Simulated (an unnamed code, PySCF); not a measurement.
Species: sum formula H3B2O, charge 0, multiplicity 2. It need not be the lowest isomer of its formula. SMILES: [BH]OB
Coordinates optimised at B3LYP-D3(BJ)/def2-TZVP (unnamed code):
```xyz
6

O     -0.0797    -0.0515     0.0044
B     -1.1709    -0.7681    -0.0015
H     -1.8232    -1.0261     0.9661
B      1.0536     0.6688    -0.1266
H      0.9534     1.8370    -0.3328
H      2.0938     0.0981    -0.0277
```
Charge 0, spin multiplicity 2.


Wanted: enthalpy of formation at 298 K (from the atomisation energy, B3LYP-D3(BJ)/def2-TZVP harmonic zero-point and thermal terms from PySCF, and the atoms' enthalpies of formation in the G2/97 table, which holds older values for B and Si; no spin-orbit terms, and no core term in the frozen-core levels), in kcal/mol. Correlated levels leave the core frozen unless marked. Open shells are spin-unrestricted. No spin-orbit coupling. Non-relativistic. The coupled-cluster limit lacks core correlation, which all-electron functionals hold. CBS(X,Y): correlation extrapolated as X^-3; Hartree-Fock from the larger set. The bracket is a focal-point correction in the basis named.

| level | program | enthalpy of formation at 298 K (kcal/mol) |
|---|---|---|
| HF/aug-cc-pVDZ | unnamed code | 110.7 |
| HF/aug-cc-pVTZ | unnamed code | 97.2 |
| BLYP/def2-TZVPD | unnamed code | -19.7 |
| r2SCAN/def2-TZVPD | unnamed code | -26.2 |
| B97M-V/def2-TZVPD | unnamed code | -20.5 |
| B3LYP-D3(BJ)/def2-TZVPD | unnamed code + dftd3 | -23.1 |
| PBE0/def2-TZVP | unnamed code | -18.8 |

Q: Estimate the value at RI-MP2/CBS(aug-cc-pVTZ,aug-cc-pVQZ)+[CCSD(T)-MP2]/aug-cc-pVTZ as computed with the unnamed code.

A: -12.5 kcal/mol
